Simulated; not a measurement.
Reaction (isomerisation): `CCC(C)S` → `CCSCC`

Gas-phase electronic energies from the program, PBE0-D4/def2-TZVP geometries. CCSD(T)/CBS is the MP2 limit (def2-TZVPP, def2-QZVPP) plus CCSD(T) − MP2 in def2-TZVPP, frozen cores. One conformer a species, not always the lowest.

```json
{"level": "SCS-MP2/def2-TZVPP", "ΔE (kcal/mol)": "2.5"}
{"level": "MP2/def2-QZVPP", "ΔE (kcal/mol)": "2.4"}
```

Q: What does CCSD(T)/CBS give? (Best estimate.)

A: The calculation gave: +2.3 kcal/mol. The listed levels differ from it by 0.2, 0.1 kcal/mol.

Q: What do rigid-rotor, harmonic-oscillator terms from PBE0-D4/def2-TZVP frequencies (298.15 K, 1 bar) make of the CCSD(T)/CBS value? (Estimate.)

A: The calculation gave: ΔZPE = +1.0 kcal/mol, ΔH = +3.4 kcal/mol, ΔS = 2 J/(mol·K), ΔG = +3.2 kcal/mol.

Largest T1 diagnostic among the species: 0.009.

In def2-TZVPP, CCSD(T) changes the Hartree–Fock value by +1.0 kcal/mol (the triples alone add −0.1 kcal/mol) and MP2 changes it by +0.9 kcal/mol. From BLYP to BHLYP (50 % exact exchange), in def2-TZVPP and without D4, ΔE moves by +1.2 kcal/mol.

CCSD(T)/CBS has its own doubt, a few kJ/mol and more with outer-core shells, so smaller differences from it don't rank the levels.

Wall-clock times of runs on species here (15 atoms): PBE0-D4/def2-TZVPP single point (2 runs), 3.2 to 3.7 s each; CCSD(T)/def2-TZVPP single point (2 runs), 5.2 to 12 min each. They ran on 4 threads of Arm Neoverse V2 or Intel Xeon. The hosts were shared, and the program was a development build.
